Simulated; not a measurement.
Pulling on the C2–S3 bond in COS (SMILES O=C=S) (multiplicity 1 held, fragments rigid). Energies count from the point at 1.562 Å.
Geometry at that point (charge 0, multiplicity 1):
```json
[
 {"atom": "O", "x (Å)": "0.0000", "y (Å)": "0.0000", "z (Å)": "-1.6805"},
 {"atom": "C", "x (Å)": "0.0000", "y (Å)": "0.0000", "z (Å)": "-0.5250"},
 {"atom": "S", "x (Å)": "0.0000", "y (Å)": "0.0000", "z (Å)": "1.0371"}
]
```

Restricted levels (R-, RO-) in cc, def2 and unpolarised 6-31G sets keep to the state of the molecule at rest. Unrestricted levels (U-) break spin symmetry where that is lower. Active spaces are followed from a long bond inwards. Levels need not reach the same state.

Frozen-core correlation.

Run with Gaussian orbitals. Values without a source in brackets are computed.

Energies in eV.

```json
[
 {"R (Å)": "1.250", "U-MP2/cc-pV(D+d)Z": "5.01", "R-CCSD(T)/cc-pV(D+d)Z": "5.06", "R-CCSDT(Q)/cc-pV(D+d)Z": "5.07", "FIC-NEVPT4(SD) on CASSCF(6,5)/cc-pV(D+d)Z": "5.01", "FIC-MRCISD on CASSCF(6,5)/cc-pV(D+d)Z": "4.91", "FIC-MRCISD+Q on CASSCF(6,5)/cc-pV(D+d)Z": "5.01"},
 {"R (Å)": "1.406", "U-MP2/cc-pV(D+d)Z": "0.99", "R-CCSD(T)/cc-pV(D+d)Z": "1.03", "R-CCSDT(Q)/cc-pV(D+d)Z": "1.03", "FIC-NEVPT4(SD) on CASSCF(6,5)/cc-pV(D+d)Z": "1.00", "FIC-MRCISD on CASSCF(6,5)/cc-pV(D+d)Z": "0.95", "FIC-MRCISD+Q on CASSCF(6,5)/cc-pV(D+d)Z": "1.00"},
 {"R (Å)": "1.562", "U-MP2/cc-pV(D+d)Z": "0.00", "R-CCSD(T)/cc-pV(D+d)Z": "0.00", "R-CCSDT(Q)/cc-pV(D+d)Z": "0.00", "FIC-NEVPT4(SD) on CASSCF(6,5)/cc-pV(D+d)Z": "0.00", "FIC-MRCISD on CASSCF(6,5)/cc-pV(D+d)Z": "0.00", "FIC-MRCISD+Q on CASSCF(6,5)/cc-pV(D+d)Z": "0.00"},
 {"R (Å)": "1.718", "U-MP2/cc-pV(D+d)Z": "0.40", "R-CCSD(T)/cc-pV(D+d)Z": "0.31", "R-CCSDT(Q)/cc-pV(D+d)Z": "0.30", "FIC-NEVPT4(SD) on CASSCF(6,5)/cc-pV(D+d)Z": "0.33", "FIC-MRCISD on CASSCF(6,5)/cc-pV(D+d)Z": "0.36", "FIC-MRCISD+Q on CASSCF(6,5)/cc-pV(D+d)Z": "0.33"},
 {"R (Å)": "1.875", "U-MP2/cc-pV(D+d)Z": "1.33", "R-CCSD(T)/cc-pV(D+d)Z": "1.11", "R-CCSDT(Q)/cc-pV(D+d)Z": "1.08", "FIC-NEVPT4(SD) on CASSCF(6,5)/cc-pV(D+d)Z": "1.13", "FIC-MRCISD on CASSCF(6,5)/cc-pV(D+d)Z": "1.17", "FIC-MRCISD+Q on CASSCF(6,5)/cc-pV(D+d)Z": "1.12"},
 {"R (Å)": "2.109", "U-MP2/cc-pV(D+d)Z": "2.90", "R-CCSD(T)/cc-pV(D+d)Z": "2.34", "R-CCSDT(Q)/cc-pV(D+d)Z": "2.31", "FIC-NEVPT4(SD) on CASSCF(6,5)/cc-pV(D+d)Z": "2.34", "FIC-MRCISD on CASSCF(6,5)/cc-pV(D+d)Z": "2.34", "FIC-MRCISD+Q on CASSCF(6,5)/cc-pV(D+d)Z": "2.33"},
 {"R (Å)": "2.343", "U-MP2/cc-pV(D+d)Z": "3.74", "R-CCSD(T)/cc-pV(D+d)Z": "3.20", "R-CCSDT(Q)/cc-pV(D+d)Z": "3.18", "FIC-NEVPT4(SD) on CASSCF(6,5)/cc-pV(D+d)Z": "3.15", "FIC-MRCISD on CASSCF(6,5)/cc-pV(D+d)Z": "3.11", "FIC-MRCISD+Q on CASSCF(6,5)/cc-pV(D+d)Z": "3.16"},
 {"R (Å)": "2.734", "U-MP2/cc-pV(D+d)Z": "3.80", "R-CCSD(T)/cc-pV(D+d)Z": "3.83", "R-CCSDT(Q)/cc-pV(D+d)Z": "3.80", "FIC-NEVPT4(SD) on CASSCF(6,5)/cc-pV(D+d)Z": "3.80", "FIC-MRCISD on CASSCF(6,5)/cc-pV(D+d)Z": "3.72", "FIC-MRCISD+Q on CASSCF(6,5)/cc-pV(D+d)Z": "3.81"},
 {"R (Å)": "3.124", "U-MP2/cc-pV(D+d)Z": "3.73", "R-CCSD(T)/cc-pV(D+d)Z": "4.02", "R-CCSDT(Q)/cc-pV(D+d)Z": "3.96", "FIC-NEVPT4(SD) on CASSCF(6,5)/cc-pV(D+d)Z": "4.05", "FIC-MRCISD on CASSCF(6,5)/cc-pV(D+d)Z": "3.96", "FIC-MRCISD+Q on CASSCF(6,5)/cc-pV(D+d)Z": "4.06"},
 {"R (Å)": "3.593", "U-MP2/cc-pV(D+d)Z": "3.72", "R-CCSD(T)/cc-pV(D+d)Z": "4.10", "R-CCSDT(Q)/cc-pV(D+d)Z": "4.02", "FIC-NEVPT4(SD) on CASSCF(6,5)/cc-pV(D+d)Z": "4.18", "FIC-MRCISD on CASSCF(6,5)/cc-pV(D+d)Z": "4.08", "FIC-MRCISD+Q on CASSCF(6,5)/cc-pV(D+d)Z": "4.19"},
 {"R (Å)": "4.218", "U-MP2/cc-pV(D+d)Z": "3.73", "R-CCSD(T)/cc-pV(D+d)Z": "4.14", "R-CCSDT(Q)/cc-pV(D+d)Z": "4.06", "FIC-NEVPT4(SD) on CASSCF(6,5)/cc-pV(D+d)Z": "4.25", "FIC-MRCISD on CASSCF(6,5)/cc-pV(D+d)Z": "4.14", "FIC-MRCISD+Q on CASSCF(6,5)/cc-pV(D+d)Z": "4.25"},
 {"R (Å)": "4.999", "U-MP2/cc-pV(D+d)Z": "3.74", "R-CCSD(T)/cc-pV(D+d)Z": "4.15", "R-CCSDT(Q)/cc-pV(D+d)Z": "4.07", "FIC-NEVPT4(SD) on CASSCF(6,5)/cc-pV(D+d)Z": "4.27", "FIC-MRCISD on CASSCF(6,5)/cc-pV(D+d)Z": "4.16", "FIC-MRCISD+Q on CASSCF(6,5)/cc-pV(D+d)Z": "4.27"}
]
```

Doubts at one or more of the structures used: a spin-contaminated determinant (U-MP2/cc-pV(D+d)Z); a restricted determinant that unrestricted orbitals would lower (R-CCSD(T)/cc-pV(D+d)Z, R-CCSDT(Q)/cc-pV(D+d)Z).
